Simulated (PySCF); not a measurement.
Spin-orbit coupling and the electron affinity along group 16

Two-component X2C-1e calculated with PySCF 2.14: MP2 on generalised Hartree-Fock spinors (GMP2), with spin-orbit coupling off and on (screened by Boettger's factors); no Breit or QED terms. Values in eV; the references (photodetachment measurements) lie between the lowest levels. Elements whose determinants are no pure J levels are left out.

```tsv
element	configurations	spin-free	with spin-orbit	shift	reference
O (x2c-TZVPall-2c with one added diffuse shell each of s, p, d type, 1s2 frozen)	[He] 2s2 2p5 → [He] 2s2 2p4	1.344	1.343	-0.002	1.461
S (x2c-TZVPall-2c with one added diffuse shell each of s, p type, [Ne] frozen)	[Ne] 3s2 3p5 → [Ne] 3s2 3p4	1.800	1.795	-0.005	2.077
Se (x2c-TZVPall-2c with one added diffuse shell each of s, p, d type, [Ne] frozen)	[Ar] 3d10 4s2 4p5 → [Ar] 3d10 4s2 4p4	1.834	1.801	-0.033	2.021
Te (x2c-TZVPall-2c with one added diffuse shell each of s, p, d, f type, [Ar] 3d10 frozen)	[Kr] 4d10 5s2 5p5 → [Kr] 4d10 5s2 5p4	1.887	1.784	-0.103	1.971
Po (x2c-TZVPall-2c with one added diffuse shell each of s, p, d, f type, [Kr] 4d10 4f14 frozen)	[Xe] 4f14 5d10 6s2 6p5 → [Xe] 4f14 5d10 6s2 6p4	1.778	1.347	-0.432	n/a
```

The largest shift is at Po, -0.432 eV, where spin-orbit coupling lowers the species with fewer electrons by more than the one with more (starting occupations 6p1/2^2 6p3/2^3 and 6p1/2^2 6p3/2^2).

What remains against the references is mostly the basis and correlation beyond MP2.
